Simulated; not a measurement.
Input for the program: R-B3LYP/def2-TZVPPD on NH3 (SMILES N) with ghost functions, monomers drawn apart or pushed together. Files ending in .json are basis or fitting sets from the Basis Set Exchange.

Input:
```yaml
crystal:
  periodic: [false, false, false]
  atoms:
    - {symbol: N, position_ang: [0.11865979, -0.03409778, 4.61926641]}
    - {symbol: H, position_ang: [0.96269804, 0.24818886, 5.10452076]}
    - {symbol: H, position_ang: [-0.67241486, 0.26363724, 5.17885806]}
    - {symbol: H, position_ang: [0.10739465, -1.04721257, 4.58382710]}
basis:
  gaussian:
    orbitals: def2-TZVPPD.json
    ghost_atoms:
      - {symbol: O, position_ang: [-0.02702293, 1.19407047, 1.18962619]}
      - {symbol: Ga, position_ang: [-0.08437439, -0.03814934, -0.09935988]}
      - {symbol: H, position_ang: [0.01076232, 0.80999475, 2.08896919]}
      - {symbol: H, position_ang: [-0.14647985, 0.52257131, -1.55496223]}
      - {symbol: H, position_ang: [-0.06849732, -1.55463567, 0.31431137]}
hamiltonian:
  xc: {name: B3LYP}
scf: {lower_state_search: off}
```

Q: Give the final energy of this run.

A: -56.5904 hartree.
